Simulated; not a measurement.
## Strength of the C–O bond: C5H6O → C2H3O + C3H3

Species: C5H6O `C#CCOC=C`, singlet; C2H3O (vinyloxy radical) `C=C[O]`, doublet; C3H3 (propargyl radical) `[CH]=C=C`, doublet. 

Shapes, held fixed at every level: PBE0-D4/def2-TZVP. Flexible molecules stand in one conformer, not always the lowest. Programs: an electronic-structure code. The zero-point and thermal change to 298 K, harmonic and unscaled (PBE0-D4/def2-TZVP), is -23.9 kJ/mol.

```csv
level,kind,ΔH(298 K) (kJ/mol),core time (sum over the molecules)
HF/def2-TZVPP,Hartree–Fock,+60.7,–
r2SCAN-D4/def2-TZVPP,meta-GGA,+165.2,37 s
B3LYP-D4/def2-TZVPP,global hybrid,+179.8,28 s
BHLYP-D4/def2-TZVPP,global hybrid,+175.1,21 s
PBE0-D4/def2-TZVPP,global hybrid,+192.3,20 s
wB97X-V/def2-TZVPP,range-separated hybrid,+206.3,54 s
B2PLYP/def2-TZVPP,double hybrid,+194.8,37 s
```

B2PLYP/def2-TZVPP gives ΔH(298 K) = +194.8 kJ/mol; the levels span +60.7 to +206.3. The median of the levels is +179.8. Hartree–Fock misses the correlation of the pair that is broken and comes out low. No measured value is set beside it here. Spin contamination: C2H3O (⟨S²⟩ up to 0.92), C3H3 (⟨S²⟩ up to 0.96). Open shells run unrestricted unless RO is named. Core time is wall time times threads, on shared x86 and Arm servers, and rough.

Time and hardware: 24 timed runs behind this (inputs of 6 to 12 atoms) took 0.75 s to 3.6 min of wall time each (median 4.2 s), on 2 to 4 threads of Arm Neoverse V2 (where recorded). Some hosts were shared, so the times are rough. The program was a development build.
